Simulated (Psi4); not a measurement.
# TPSS/aug-cc-pVDZ (sweep point 4) run of HSClO2 (SMILES O=[SH](=O)Cl)

What is the vertical electron affinity of HSClO2 at TPSS/aug-cc-pVDZ (sweep point 4)? 

The calculation is run with Psi4 1.11.

### Step 1. The molecule

HSClO2: 5 atoms, total charge 0, spin state singlet. SMILES: `O=[SH](=O)Cl`. The coordinates come from a GFN2-xTB relaxation.

Bond lengths: O1–S2 1.420 Å, S2–O3 1.420 Å, S2–Cl4 2.041 Å, S2–H5 1.399 Å. Angles: O1–S2–O3 121.1°, O1–S2–Cl4 109.2°, O3–S2–Cl4 109.1°, O1–S2–H5 107.8°, O3–S2–H5 107.8°, Cl4–S2–H5 99.9°.

### Step 2. A single-point energy at TPSS/aug-cc-pVDZ (sweep point 4)

clho2s.in reads:

```
memory 1600 MB

molecule mol {
  0 1
  O      0.148470    -1.060370     1.066830
  S      0.154100    -0.104110     0.017010
  O      0.880580    -0.334830    -1.181260
  Cl    -1.770220     0.385150    -0.453590
  H      0.587070     1.114160     0.551020
  units angstrom
  symmetry c1
}

set basis aug-cc-pVDZ
set reference rks
set puream true
set scf_type pk
set dft_radial_points 99
set dft_spherical_points 590

energy('tpss')
```

Started as:

```bash
psi4 -i clho2s.in -o clho2s.out -n 1
```

clho2s.out:

```text
[...]
  Running in c1 symmetry.
[...]
  Nuclear repulsion =  243.413549884226597
[...]
  Multiplicity = 1
[...]
  Nalpha       = 25
  Nbeta        = 25
[...]
    Number of basis functions: 109
[...]
   @RKS iter   1: -1009.09020794811101    7.56436e-01   8.90080e-03 DIIS/ADIIS
[...]
   @RKS iter  10: -1009.44850086745521   -1.44270e-07   8.55095e-07 DIIS
[...]
    Orbital Energies [Eh]
    ---------------------
    Doubly Occupied:
       1A   -101.047358     2A    -88.647969     3A    -18.948614
       4A    -18.948505     5A     -9.286957     6A     -7.987152
       7A     -7.067187     8A     -7.056372     9A     -7.055696
      10A     -5.967775    11A     -5.966780    12A     -5.964787
      13A     -1.107506    14A     -1.004210    15A     -0.829990
      16A     -0.650236    17A     -0.529565    18A     -0.487447
      19A     -0.456629    20A     -0.355939    21A     -0.353653
      22A     -0.330753    23A     -0.328726    24A     -0.321718
      25A     -0.298676
[...]
  @RKS Final Energy: -1009.44850086745521
   => Energetics <=
    Nuclear Repulsion Energy =            243.4135498842265974
    One-Electron Energy =               -1874.9173117296818418
    Two-Electron Energy =                 693.6906726027938248
    DFT Exchange-Correlation Energy =     -71.6354116247937043
    Empirical Dispersion Energy =           0.0000000000000000
    VV10 Nonlocal Energy =                  0.0000000000000000
    Total Energy =                      -1009.4485008674552091
[...]
 Multipole Moments:
 ------------------------------------------------------------------------------------
     Multipole            Electronic (a.u.)      Nuclear  (a.u.)        Total (a.u.)
 ------------------------------------------------------------------------------------
 L = 1.  Multiply by 2.5417464519 to convert [e a0] to [Debye]
 Dipole X            :         -2.2918300            2.2030738           -0.0887562
 Dipole Y            :          0.1857004            0.6888796            0.8745800
 Dipole Z            :         -0.6873877            0.9413303            0.2539425
 Magnitude           :                                                    0.9150162
[...]
```

It took 29 s on 1 thread of Intel Xeon 6975P-C (Granite Rapids), shared host; peak memory 0.64 GiB.

### Step 3. The doublet anion, same level

job.dat reads:

```
memory 1600 mb

molecule {
  -1 2
  O      0.148470    -1.060370     1.066830
  S      0.154100    -0.104110     0.017010
  O      0.880580    -0.334830    -1.181260
  Cl    -1.770220     0.385150    -0.453590
  H      0.587070     1.114160     0.551020
  units angstrom
  symmetry c1
}

set basis aug-cc-pVDZ
set reference uks
set puream true
set scf_type pk
set dft_radial_points 99
set dft_spherical_points 590
set maxiter 150

e_tot, wfn = energy("tpss", return_wfn=True)
print_variables()
```

Started as:

```bash
psi4 -n 1 job.dat job.out
```

job.out:

```text
[...]
  Running in c1 symmetry.
[...]
  Nuclear repulsion =  243.413549884226597
[...]
  Multiplicity = 2
[...]
  Nalpha       = 26
  Nbeta        = 25
[...]
    Number of basis functions: 109
[...]
   @UKS iter   1: -1009.02516047512620    8.21484e-01   9.29544e-03 ADIIS/DIIS
[...]
   @UKS iter  12: -1009.45791676723638   -7.85859e-08   6.61306e-07 DIIS
[...]
   @S^2 Observed:                7.519447619E-01
[...]
    Orbital Energies [Eh]
    ---------------------
    Alpha Occupied:
       1A   -100.832284     2A    -88.403583     3A    -18.747477
       4A    -18.747408     5A     -9.071983     6A     -7.751010
       7A     -6.850865     8A     -6.842378     9A     -6.841805
      10A     -5.731044    11A     -5.730286    12A     -5.727933
      13A     -0.906640    14A     -0.806209    15A     -0.621025
      16A     -0.442046    17A     -0.325152    18A     -0.292033
      19A     -0.264511    20A     -0.160867    21A     -0.159108
      22A     -0.135997    23A     -0.131764    24A     -0.123380
      25A     -0.104205    26A      0.072540
    Alpha Virtual:
[...]
  @UKS Final Energy: -1009.45791676723638
   => Energetics <=
    Nuclear Repulsion Energy =            243.4135498842265974
    One-Electron Energy =               -1885.4335783360650112
    Two-Electron Energy =                 704.4473757736208199
    DFT Exchange-Correlation Energy =     -71.8852640890187047
    Empirical Dispersion Energy =           0.0000000000000000
    VV10 Nonlocal Energy =                  0.0000000000000000
    Total Energy =                      -1009.4579167672363837
[...]
 Multipole Moments:
 ------------------------------------------------------------------------------------
     Multipole            Electronic (a.u.)      Nuclear  (a.u.)        Total (a.u.)
 ------------------------------------------------------------------------------------
 L = 1.  Multiply by 2.5417464519 to convert [e a0] to [Debye]
 Dipole X            :         -2.9246629            2.2030738           -0.7215891
 Dipole Y            :         -1.6889898            0.6888796           -1.0001102
 Dipole Z            :         -1.4984664            0.9413303           -0.5571362
 Magnitude           :                                                    1.3532598
[...]
```

It took 47 s on 1 thread of Intel Xeon 6975P-C (Granite Rapids), shared host; peak memory 0.64 GiB.

### Step 4. What came out

Level: TPSS/aug-cc-pVDZ (sweep point 4).

```
                                         quantity           value
                     singlet HSClO2: total energy  -1009.44850 Eh
                    singlet HSClO2: dipole moment          2.33 D
                      singlet HSClO2: HOMO energy        -8.13 eV
                      singlet HSClO2: LUMO energy        -3.01 eV
                    singlet HSClO2: HOMO–LUMO gap         5.12 eV
                      doublet anion: total energy  -1009.45792 Eh
doublet anion: HOMO energy (highest over α and β)         1.97 eV
 doublet anion: LUMO energy (lowest over α and β)         2.63 eV
                              doublet anion: ⟨S²⟩           0.752
vertical electron affinity (to the doublet anion)        0.256 eV
```

**Reading.** At fixed nuclei the extra electron is bound by 0.26 eV (24.7 kJ/mol). The HOMO (doublet anion) lies at positive energy, 1.97 eV, as semi-local functionals often give for anions; only total energies tell whether the electron is bound.
